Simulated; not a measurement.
**One elementary step**

Start structure (C₂H₃N, closed shell), relaxed at PBE0-D4/def2-TZVP:

| atom | x (Å) | y (Å) | z (Å) |
| --- | --- | --- | --- |
| C1 | -0.3395 | 0.1315 | 0.3235 |
| C2 | 0.6707 | -0.2598 | -0.6390 |
| N3 | 1.4716 | -0.5700 | -1.4022 |
| H4 | -0.3800 | 1.2188 | 0.4036 |
| H5 | -1.3181 | -0.2352 | 0.0101 |
| H6 | -0.1046 | -0.2854 | 1.3040 |

The step: C₂H₃N (CC#N) → C₂H₃N ([C][N][CH3]); bonds formed: C1–N3; bonds broken: C1–C2. Basis: def2-TZVPP and def2-QZVPP; cores frozen in the correlated methods. Extrapolation: Hartree–Fock as exp(−7.88 √X), correlation as X^−2.97. Energies below are by CCSD(T) at an estimated basis limit (MP2 extrapolated from triple and quadruple zeta, plus CCSD(T) − MP2 in triple zeta).

**Question.** What are the electronic barrier and the energy of the step, from the start structure to the end structure? (To be estimated.)

**Answer.** The calculation gives: Barrier 267.9 kJ/mol; step energy 100.8 kJ/mol (uphill); reverse barrier, their difference, 167.1 kJ/mol. Barrier and step energy count from the start structure, the reverse barrier from the end structure.

The saddle point: One imaginary mode of 407i cm⁻¹.
```tsv
pair	start (Å)	saddle (Å)	end (Å)
C1–N3	2.60	1.81	1.41
C1–C2	1.45	1.75	2.57
```

Zero-point energy (harmonic, PBE0-D4): ZPE is 119.2 kJ/mol at the start and 111.6 kJ/mol at the saddle, so the barrier goes from 267.9 to 260.2 kJ/mol.

First-order rate constant out of the start structure at 298 K by transition-state theory, with harmonic vibrational free energies alone and no tunnelling: ΔA‡ = 259.9 kJ/mol, so k = (kB T/h) exp(−ΔA‡/kB T) ≈ 10^-33 s⁻¹ (an order of magnitude at best: rotation, the number of equivalent paths and anharmonicity are left out).

T1 diagnostic: at most 0.019.

Labels in which every atom is bracketed show which atoms are joined, not bond orders.

For scale, one of the runs: CCSD(T)/def2-TZVPP, 135 basis functions, launched by `dft run in.yaml --threads 2 --pin off --events-out ev --progress --plain --max-ram 4352MiB`. Hardware: 2 CPU threads of an Arm Neoverse V1, shared host. Wall time 9.5 s; peak host memory 0.73 GiB.
